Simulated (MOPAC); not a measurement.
**PF5 (pentafluorophosphorane) at PM7 (COSMO dichloromethane)**

What is the vertical singlet–triplet gap of PF5 (pentafluorophosphorane) at PM7 (COSMO dichloromethane)? 

The results are computed with MOPAC 23.2.5.

7 further runs of the same task are left out: 3 that didn't finish, 4 set aside as unsound or not needed.

## (1) Starting point

The species is PF5 (6 atoms), meant as a singlet with charge 0. SMILES: `FP(F)(F)(F)F`. The coordinates come from a GFN2-xTB relaxation.

Bond lengths: F1–P2 1.559 Å, P2–F3 1.559 Å, P2–F4 1.589 Å, P2–F5 1.559 Å, P2–F6 1.589 Å. Angles: F1–P2–F3 120.1°, F1–P2–F4 90.0°, F1–P2–F5 119.9°, F1–P2–F6 89.9°, F3–P2–F4 90.0°, F3–P2–F5 120.0°, F3–P2–F6 90.0°, F4–P2–F5 90.0°, F4–P2–F6 179.9°, F5–P2–F6 90.0°.

## (2) The charge distribution at PM7 (COSMO dichloromethane)

mol.xyz

```xyz
6

F     -0.028740    -1.201520     0.992810
P     -0.000680     0.000150    -0.000180
F     -1.328670     0.538480    -0.615080
F      0.154780    -1.010300    -1.217270
F      1.358380     0.664300    -0.378660
F     -0.155070     1.008900     1.218380
```

mol.mop

```
PM7 DISP PI CHARGE=0 1SCF BONDS EPS=8.93 THREADS=1 AUX(PRECISION=6)
mol.xyz

F  -0.02874 1 -1.20152 1  0.99281 1
P  -0.00068 1  0.00015 1 -0.00018 1
F  -1.32867 1  0.53848 1 -0.61508 1
F   0.15478 1 -1.01030 1 -1.21727 1
F   1.35838 1  0.66430 1 -0.37866 1
F  -0.15507 1  1.00890 1  1.21838 1
```

On the command line:

```bash
$ obabel mol.xyz -omop -xk "PM7 DISP PI CHARGE=0 1SCF BONDS EPS=8.93 THREADS=1 AUX(PRECISION=6)" -O mol.mop
$ mopac mol.mop
```

mol.out, cut to the lines that bear on the results:

```text
MOPAC v23.2.5
PM7 CALCULATION RESULTS
[...]
           Empirical Formula: F5 P  =     6 atoms
      MOLECULAR POINT GROUP   :   D3h
[...]
     SCF FIELD WAS ACHIEVED
[...]
                              SUM =       -369.85661 KCAL/MOL = FINAL HEAT OF FORMATION
          VAN DER WAALS AREA      =        103.95 SQUARE ANGSTROMS
          TOTAL ENERGY            =      -2509.42580 EV
          ELECTRONIC ENERGY       =      -2408.93449 EV
          CORE-CORE REPULSION     =       -100.49130 EV
          DIELECTRIC ENERGY       =         -0.04204 EV
          COSMO AREA              =        103.95 SQUARE ANGSTROMS
          COSMO VOLUME            =         88.79 CUBIC ANGSTROMS
          IONIZATION POTENTIAL    =         11.543753 EV
          HOMO LUMO ENERGIES (EV) =        -11.544 -1.384
          NO. OF FILLED LEVELS    =         20
[...]
                             CARTESIAN COORDINATES
   1    F       -0.028740000    -1.201520000     0.992810000
   2    P       -0.000680000     0.000150000    -0.000180000
   3    F       -1.328670000     0.538480000    -0.615080000
   4    F        0.154780000    -1.010300000    -1.217270000
   5    F        1.358380000     0.664300000    -0.378660000
   6    F       -0.155070000     1.008900000     1.218380000
           Empirical Formula: F5 P  =     6 atoms
      MOLECULAR POINT GROUP   :   D3h
[...]
              NET ATOMIC CHARGES AND DIPOLE CONTRIBUTIONS
  ATOM NO.   TYPE          CHARGE      No. of ELECS.   s-Pop       p-Pop       d-Pop
    1          F          -0.059788        7.0598     1.95494     5.10484
    2          P           0.639748        4.3603     1.75511     2.47491     0.13023
    3          F          -0.059359        7.0594     1.95498     5.10438
    4          F          -0.230189        7.2302     1.95535     5.27484
    5          F          -0.060229        7.0602     1.95496     5.10527
    6          F          -0.230182        7.2302     1.95534     5.27484
 DIPOLE           X         Y         Z       TOTAL
 POINT-CHG.    -0.008     0.001    -0.002     0.008
 HYBRID        -0.001     0.000    -0.000     0.001
 SUM           -0.008     0.002    -0.002     0.009
[...]
 * JOB ENDED NORMALLY *
[...]
```

It took 0.06 s on 1 thread of AMD EPYC 7R43 (Zen 3), shared host.

Atomic charges (e):

```csv
atom,program's own
F1,-0.060
P2,+0.640
F3,-0.059
F4,-0.230
F5,-0.060
F6,-0.230
```

## (3) The triplet

Edit mol.xyz of step 2 so:

```diff
@@ -1,3 +1,3 @@
 6
-
+F5P
 F     -0.028740    -1.201520     0.992810
```

calc.mop

```
PM7 TRIPLET PI BONDS DISP EPS=8.93 UHF 1SCF AUX(PRECISION=6) THREADS=1
F5P

F  -0.02874 1 -1.20152 1  0.99281 1
P  -0.00068 1  0.00015 1 -0.00018 1
F  -1.32867 1  0.53848 1 -0.61508 1
F   0.15478 1 -1.01030 1 -1.21727 1
F   1.35838 1  0.66430 1 -0.37866 1
F  -0.15507 1  1.00890 1  1.21838 1
```

On the command line:

```bash
$ obabel mol.xyz -omop -xk "PM7 TRIPLET PI BONDS DISP EPS=8.93 UHF 1SCF AUX(PRECISION=6) THREADS=1" -O calc.mop
$ mopac calc.mop
```

calc.out, cut to the lines that bear on the results:

```text
MOPAC v23.2.5
PM7 CALCULATION RESULTS
[...]
           Empirical Formula: F5 P  =     6 atoms
      MOLECULAR POINT GROUP   :   D3h
[...]
     SCF FIELD WAS ACHIEVED
[...]
                              SUM =       -280.95836 KCAL/MOL = FINAL HEAT OF FORMATION
          VAN DER WAALS AREA      =        103.95 SQUARE ANGSTROMS
          TOTAL ENERGY            =      -2505.57080 EV
          ELECTRONIC ENERGY       =      -2405.07950 EV
          CORE-CORE REPULSION     =       -100.49130 EV
          DIELECTRIC ENERGY       =         -0.01672 EV
          COSMO AREA              =        103.95 SQUARE ANGSTROMS
          COSMO VOLUME            =         88.79 CUBIC ANGSTROMS
          IONIZATION POTENTIAL    =          7.579879 EV
          ALPHA SOMO LUMO (EV)    =         -7.580  0.528
          BETA  SOMO LUMO (EV)    =        -12.846 -5.145
[...]
                             CARTESIAN COORDINATES
   1    F       -0.028740000    -1.201520000     0.992810000
   2    P       -0.000680000     0.000150000    -0.000180000
   3    F       -1.328670000     0.538480000    -0.615080000
   4    F        0.154780000    -1.010300000    -1.217270000
   5    F        1.358380000     0.664300000    -0.378660000
   6    F       -0.155070000     1.008900000     1.218380000
           Empirical Formula: F5 P  =     6 atoms
      MOLECULAR POINT GROUP   :   D3h
[...]
              NET ATOMIC CHARGES AND DIPOLE CONTRIBUTIONS
  ATOM NO.   TYPE          CHARGE      No. of ELECS.   s-Pop       p-Pop       d-Pop
    1          F          -0.159173        7.1592     1.95450     5.20468
    2          P           0.603336        4.3967     1.88465     2.39324     0.11877
    3          F          -0.162073        7.1621     1.95446     5.20762
    4          F          -0.061083        7.0611     1.96053     5.10055
    5          F          -0.162146        7.1621     1.95443     5.20772
    6          F          -0.058860        7.0589     1.96057     5.09829
 DIPOLE           X         Y         Z       TOTAL
 POINT-CHG.    -0.005    -0.006     0.027     0.028
 HYBRID         0.001     0.000    -0.000     0.001
 SUM           -0.004    -0.006     0.027     0.028
[...]
                    (S**2)  =    2.029133
[...]
 * JOB ENDED NORMALLY *
[...]
```

Wall time 0.12 s (1 thread of AMD EPYC 7R43 (Zen 3), shared host).

Atomic charges (e):

```csv
atom,program's own
F1,-0.159
P2,+0.603
F3,-0.162
F4,-0.061
F5,-0.162
F6,-0.059
```

## (4) Results

Level: PM7 (COSMO dichloromethane).

| quantity | value |
| --- | --- |
| singlet: total energy | -92.21970 Eh |
| singlet: dipole moment | 0.01 D |
| singlet: HOMO energy | -11.54 eV |
| singlet: LUMO energy | -1.38 eV |
| singlet: HOMO–LUMO gap | 10.16 eV |
| singlet: dispersion energy | -0.63 kJ/mol |
| singlet: heat of formation | -369.9 kcal/mol |
| triplet: total energy | -92.07803 Eh |
| triplet: dipole moment | 0.03 D |
| triplet: HOMO energy (over α and β) | -7.58 eV |
| triplet: LUMO energy (over α and β) | -5.14 eV |
| triplet: dispersion energy | -0.63 kJ/mol |
| triplet: heat of formation | -281.0 kcal/mol |
| triplet: ⟨S²⟩ | 2.029 |
| vertical energy of the triplet above the singlet | 3.855 eV |

What this shows: At this shape the triplet lies 3.85 eV (372 kJ/mol) above the singlet.
